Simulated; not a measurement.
CO2 ··· CO2

The pair of CO2 (SMILES O=C=O, atoms 1–3) and CO2 (SMILES O=C=O, atoms 4–6), both closed shells, in one local arrangement (a lower one may exist), relaxed at PBE0-D4/def2-TZVP:

| atom | x (Å) | y (Å) | z (Å) |
| --- | --- | --- | --- |
| O1 | -0.8573 | -0.1130 | -2.4699 |
| C2 | 0.0854 | 0.0147 | -1.8142 |
| O3 | 1.0338 | 0.1429 | -1.1620 |
| O4 | 0.8566 | 0.1113 | 2.4713 |
| C5 | -0.0855 | -0.0146 | 1.8142 |
| O6 | -1.0331 | -0.1414 | 1.1607 |

Program: an electronic-structure code. Basis: def2-TZVPPD, with def2-QZVPPD for the basis limit. Cores are frozen in the correlated methods. B3LYP uses VWN-RPA correlation. Extrapolation: Hartree–Fock as exp(−7.88 √X), correlation as X^−2.97. Interaction energies count from these two fragments, frozen as in the pair, with the counterpoise correction; negative means bound.

Problem. What is the interaction energy by CCSD(T) at an estimated basis limit (MP2 extrapolated from triple and quadruple zeta, plus CCSD(T) − MP2 in triple zeta)? (Judge from chemistry; the value comes from the calculation.)

Solution. Computed: -5.7 kJ/mol. Hartree–Fock alone gives -1.3 kJ/mol at the basis limit. It counts from the two fragments frozen as in the pair.

The same quantity by other methods in triple zeta, and each one's difference from that estimate:
```csv
method,E_int (kJ/mol),difference
PBE-D4,-5.8,-0.1
revPBE-D4,-5.6,0.0
BLYP-D4,-5.5,0.1
r2SCAN-D4,-6.1,-0.4
B97M-V,-5.4,0.2
PBE0-D4,-5.6,0.0
B3LYP-D4,-6.0,-0.4
HSE06-D4,-5.6,0.1
wB97X-V,-5.9,-0.2
wB97M-V,-5.7,-0.1
B2PLYP,-2.9,2.8
HF,-1.3,4.4
MP2,-4.8,0.9
CCSD,-4.3,1.3
CCSD(T),-5.0,0.6
```
Differences are method less estimate.

Problem. Which atoms make the shortest contact between the fragments?

Solution. O3 and O6, 3.12 Å apart.

Basis-set superposition shift (counterpoise-corrected less uncorrected): CCSD(T) 1.4; MP2 1.4; HF 0.1; PBE0-D4 0.1; wB97M-V 0.1 kJ/mol.

No T1 diagnostic of these runs exceeds 0.019.

For scale, one of the runs: CCSD(T)/def2-TZVPPD, 234 basis functions, launched by `dft run in.yaml --threads 4 --pin off --events-out ev --progress --plain --max-ram 9574MiB`. The run took 2.1 min on 4 CPU threads of an Arm Neoverse V1 (shared host), with 4.6 GiB of host memory at its peak.
